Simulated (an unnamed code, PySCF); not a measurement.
Atom: lead atom, Pb, charge 0, multiplicity 3.

Total electronic energies in hartree. Valence correlation only, unless marked. UHF or UKS for open shells. No spin-orbit coupling. The frozen core is the preceding noble-gas configuration, with the filled d and f shells of earlier blocks. Past Kr the def2 sets carry scalar-relativistic core potentials. CBS(X,Y): correlation extrapolated as X^-3; Hartree-Fock from the larger set. The bracket is a focal-point correction in the basis named.

```
level                                                          program  energy (Eh)
-------------------------------------------------------------  -------  -----------
PBE/def2-TZVPD                                                 unnamed   -192.86487
TPSS/def2-TZVPD                                                  PySCF   (withheld)
r2SCAN0/def2-TZVPD                                             unnamed   -192.87108
MP2/def2-SVP                                                   unnamed   -191.86186
RI-MP2/def2-TZVPP                                              unnamed   -191.87224
SCS-MP2/def2-QZVPPD                                            unnamed   -191.87789
CCSD(T)/def2-SVPD                                              unnamed   -191.87380
RI-MP2/CBS(def2-TZVPPD,def2-QZVPPD)+[CCSD(T)-MP2]/def2-TZVPPD  unnamed    -191.8898
CCSD(T)/CBS(def2-TZVPPD,def2-QZVPPD)                           unnamed    -191.8884
```

Problem. What belongs in the gaps?

Solution. 
- TPSS/def2-TZVPD, energy (Eh): -192.77714

The unnamed code is a quantum-chemistry and plane-wave program.
